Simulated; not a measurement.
## Pulling the pair apart

The pair of HCN (SMILES C#N, atoms 1–3) and CO2 (SMILES O=C=O, atoms 4–6), both closed shells, in one local arrangement (a lower one may exist), relaxed at PBE0-D4/def2-TZVP:

C1  (-0.120, 0.007, -1.749)
N2  (0.986, -0.092, -1.464)
H3  (-1.153, 0.100, -2.007)
O4  (1.175, -0.100, 2.143)
C5  (0.098, -0.006, 1.736)
O6  (-0.986, 0.090, 1.340)
(Å)

CO2 is shifted rigidly along the line between the mean atom positions of the two fragments (negative: closer). Counterpoise interaction energies in kcal/mol. Computed with an electronic-structure code (basis: def2-TZVPPD); correlated methods freeze the cores.

```
shift (Å)    MP2  PBE0-D4  r2SCAN-D4
    -0.33  -1.10    -1.21      -1.42
    -0.17  -1.48    -1.63      -1.75
     0.00  -1.56    -1.74      -1.78
     0.17  -1.49    -1.68      -1.66
     0.40  -1.28    -1.48      -1.41
     0.83  -0.88    -1.04      -0.95
     1.66  -0.41    -0.48      -0.44
     3.32  -0.12    -0.13      -0.13
```

What does CCSD(T) give at these shifts? (An estimate is asked for; the value comes from the calculation.)

The calculation gives: -0.92, -1.37, -1.49, -1.44, -1.25, -0.87, -0.42, -0.13 kcal/mol. For zero shift, CCSD(T) at an estimated basis limit (MP2 extrapolated from triple and quadruple zeta, plus CCSD(T) − MP2 in triple zeta) gives -1.67 kcal/mol. These are counterpoise interaction energies, counted from the two frozen fragments.

T1 diagnostic: at most 0.018.

For scale, one of the runs: CCSD(T)/def2-TZVPPD, 208 basis functions, launched by `dft run in.yaml --threads 4 --pin off --events-out ev --progress --plain --max-ram 9574MiB`. Time: 73 s of wall clock on 4 CPU threads of an Arm Neoverse V1; the host was shared. Peak host memory: 3 GiB.
